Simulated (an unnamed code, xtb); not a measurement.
Relaxing a trial structure of C3H6Cl

The starting geometry of this gas-phase doublet has its atoms placed at random.

| atom | x (Å) | y (Å) | z (Å) |
| --- | --- | --- | --- |
| C | -0.5199 | -0.2854 | -0.0685 |
| C | -0.3153 | -1.6246 | -1.4734 |
| C | -1.2294 | 0.4600 | -0.9893 |
| Cl | -0.3452 | 1.1722 | 1.0871 |
| H | -0.6320 | 1.8603 | 0.0480 |
| H | -0.1301 | -1.2658 | -0.3181 |
| H | -0.1498 | -0.3223 | -2.2008 |
| H | -1.3872 | -1.2897 | 0.1726 |
| H | 0.1376 | -0.2535 | 0.7809 |
| H | -1.1709 | -0.7167 | -0.8194 |

Q: Guess where an optimisation with r2SCAN-D4/def2-SVP ends from this start.

A: It ends as `CC[CH]Cl`. Distances that change by over a tenth: C2–H6 (1.22 → 1.10 Å). Contacts that open: C1–Cl4 (1.87 → 2.77 Å), C1–H6 (1.08 → 2.18 Å), C1–H10 (1.08 → 2.18 Å), C3–H10 (1.19 → 2.78 Å), Cl4–H5 (1.28 → 2.40 Å), Cl4–H9 (1.54 → 3.06 Å). Contacts that close: C1–C2 (1.95 → 1.53 Å), C1–H8 (1.35 → 1.11 Å), C2–H7 (1.50 → 1.10 Å), C2–H10 (1.41 → 1.10 Å), C3–Cl4 (2.37 → 1.72 Å), C3–H5 (1.84 → 1.09 Å).

The energy falls by 21.70 eV over 27 steps:

| step | E − E(last) (eV) |
| --- | --- |
| 1 | 21.702 |
| 4 | 9.297 |
| 7 | 5.571 |
| 10 | 3.966 |
| 13 | 3.534 |
| 15 | 3.053 |
| 18 | 1.457 |
| 21 | 0.063 |
| 24 | 0.000 |
| 27 | 0.000 |

Final geometry (Å):

```yaml
atoms:
  - { symbol: C, position_ang: [-0.4641, -0.4338, 0.1203] }
  - { symbol: C, position_ang: [-0.5169, -1.0783, -1.2628] }
  - { symbol: C, position_ang: [-0.8421, 1.0020, 0.0846] }
  - { symbol: Cl, position_ang: [-1.0322, 1.8598, 1.5687] }
  - { symbol: H, position_ang: [-0.7238, 1.6353, -0.7996] }
  - { symbol: H, position_ang: [-0.2229, -2.1374, -1.2148] }
  - { symbol: H, position_ang: [0.1670, -0.5733, -1.9640] }
  - { symbol: H, position_ang: [-1.1303, -0.9674, 0.8242] }
  - { symbol: H, position_ang: [0.5549, -0.5465, 0.5498] }
  - { symbol: H, position_ang: [-1.5317, -1.0260, -1.6874] }
```

From the same start GFN2-xTB reaches the same bonding as this run.

From so rough a start the end depends on the optimiser's path, so another program may land elsewhere. No frequencies were run, so the end isn't proven a minimum. Open shells are spin-unrestricted. Run with the unnamed code, 2.4 min on 2 threads of Arm Neoverse V2 (shared host).
